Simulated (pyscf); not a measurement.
Optimised with ωB97X-D3(BJ)/def2-SVP in PySCF.

**Question.** Estimate by transition-state theory the rate constant of `[NH2][Cr](=[O])(=[O])[OH]` + `[OH2]` -> `[O]=[Cr](=[O])([OH])[OH]` + `[NH3]` (singlet surface; Cr–N, H–O broken, Cr–O, H–N formed) at 600 K, with ωB97M-D3(BJ)/def2-TZVP energies (ideal gas, 1 atm, RRHO with modes under 100 cm⁻¹ raised to 100, one conformer, R ln 2 for chiral ones without a mode under 150 cm⁻¹; no tunnelling).

**Answer.** The electronic barrier is 16.4 kcal/mol and the thermal terms add +23.0, so ΔG‡ = 39.4 kcal/mol. With k_BT/h = 1.25e+13 s⁻¹ and RT = 1.192 kcal/mol, and a volume of 8.18e-20 cm³ per molecule at 1 atm, k = 4.4e-21 cm³ molecule⁻¹ s⁻¹. Wigner's tunnelling factor for 1028i cm⁻¹ would be 1.25. A shift of 1 kcal/mol in the barrier changes k by a factor 2.3. On the product side the descent ends in an adduct with a Cr–N contact (not fully relaxed), 8.4 kcal/mol under the separated species and 28.1 kcal/mol under the saddle at ωB97X-D3(BJ)/def2-TZVP. What is counted as broken (Cr–N) persists as a longer contact in the product adduct; parting that adduct is a step of its own. One saddle was located; it need not be the lowest between these sides.
